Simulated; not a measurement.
The input, for the program:

```yaml
crystal:
  periodic: [false, false, false]
  atoms:
    - {symbol: Ga, position_ang: [-0.000066, 0.263242, 2.362883]}
    - {symbol: Si, position_ang: [-0.000113, 0.372317, -1.082447]}
    - {symbol: O, position_ang: [0.000253, 0.295193, 0.541366]}
    - {symbol: H, position_ang: [-0.000075, -0.930752, -1.821802]}
basis:
  gaussian: {orbitals: cc-pVDZ}
hamiltonian: {pseudopotentials: {relativity: scalar}}
correlation: {active_space: {ras: {orbitals: [7, 0, 37], electrons: 14, max_holes: 2, max_particles: 2}, fixed_orbitals: true}}
charge: 1
```

```sh
$ dft run in.yaml --threads 1 --pin off --events-out ev --progress --plain --max-ram 2393MiB
```

**Question.** One thing in this input was set wrong on purpose, beside settings that are merely unusual. What is the gravest fault, and what does the program do?

**Answer.** Unknown input key. How the run ends: refused.
```
Error: YAML parse error: error: line 12 column 1: unknown field `charge`, expected one of crystal, accuracy, basis, kpoints, hamiltonian, magnetization, projection, total_charge, correlation, batch, efield, external_charges, scf, relax, neb, saddle, md, ramp, phonons, dielectric, real_time, elastic, magnetic_configurations, gw, evaluate, workflow, output, checkpoint, execution
  --> <input>:12:1
   |
10 | hamiltonian: {pseudopotentials: {relativity: scalar}}
11 | correlation: {active_space: {ras: {orbitals: [7, 0, 37], electron…
12 | charge: 1
   | ^ unknown field `charge`, expected one of crystal, accuracy, basis, kpoints, hamiltonian, magnetization, projection, total_charge, correlation, batch, efield, external_charges, scf, relax, neb, saddle, md, ramp, phonons, dielectric, real_time, elastic, magnetic_configurations, gw, evaluate, workflow, output, checkpoint, execution
```

The run behind this (4 atoms in its input) lasted 0.03 s of wall time on one thread of Arm Neoverse V1. The host was shared with other jobs. The program was a development build.
